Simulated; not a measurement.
We consider fcc Cu, described by PBE (plane waves, PAW).

Run with plane-wave cutoff 520 eV, 18×18×18 k mesh, Fermi–Dirac smearing 0.1 eV, perturbation theory, force constants from a 6×6×6 q mesh, no spin polarisation, scalar-relativistic PAW data made under PBE.

Quasi-harmonic results against temperature at zero pressure (zero-point motion included, B isothermal):

```json
[
 {"T (K)": "100", "a (Å)": "3.6387", "linear α (10⁻⁶/K)": "11.39", "B (GPa)": "136.4", "C_P (J/K per mol of atoms)": "16.55", "Grüneisen γ": "2.06"},
 {"T (K)": "300", "a (Å)": "3.6502", "linear α (10⁻⁶/K)": "17.92", "B (GPa)": "128.8", "C_P (J/K per mol of atoms)": "24.77", "Grüneisen γ": "2.12"},
 {"T (K)": "400", "a (Å)": "3.6569", "linear α (10⁻⁶/K)": "18.99", "B (GPa)": "124.7", "C_P (J/K per mol of atoms)": "25.76", "Grüneisen γ": "2.13"},
 {"T (K)": "500", "a (Å)": "3.6640", "linear α (10⁻⁶/K)": "19.93", "B (GPa)": "120.5", "C_P (J/K per mol of atoms)": "26.48", "Grüneisen γ": "2.14"},
 {"T (K)": "600", "a (Å)": "3.6715", "linear α (10⁻⁶/K)": "20.85", "B (GPa)": "116.2", "C_P (J/K per mol of atoms)": "27.13", "Grüneisen γ": "2.16"},
 {"T (K)": "700", "a (Å)": "3.6793", "linear α (10⁻⁶/K)": "21.84", "B (GPa)": "111.7", "C_P (J/K per mol of atoms)": "27.77", "Grüneisen γ": "2.17"},
 {"T (K)": "800", "a (Å)": "3.6876", "linear α (10⁻⁶/K)": "22.92", "B (GPa)": "107.1", "C_P (J/K per mol of atoms)": "28.45", "Grüneisen γ": "2.19"}
]
```

The crystal is taken as a harmonic solid at every temperature: melting, phase changes and anharmonicity beyond the change of volume are not seen.
